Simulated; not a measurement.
## Smallest direct gap on the k points sampled of HgI₂ (P4₂/nmc, No. 137) at several levels of theory

No measured value is used here.

```json
[
 {"level (code)": "LDA", "value (eV)": "0.99"},
 {"level (code)": "PBE+SOC", "value (eV)": "0.91"},
 {"level (code)": "r²SCAN", "value (eV)": "1.55"},
 {"level (code)": "B3LYP (VWN-RPA form)", "value (eV)": "…"},
 {"level (code)": "HSE06", "value (eV)": "2.11"}
]
```

Task: What belongs in the gaps?

Result: 
- B3LYP (VWN-RPA form), value (eV): 2.38

Computed values are for a static lattice. Levels without +SOC have no spin–orbit coupling; where heavier elements are present it shifts gaps, mostly down, and can invert bands.  Values are at a fixed cell, not relaxed at this level and not confirmed as the measured one. Cutoffs and k meshes differ between the levels. The program's density-functional and Hartree–Fock values are scalar-relativistic unless marked +SOC, with PAW data made under PBE.
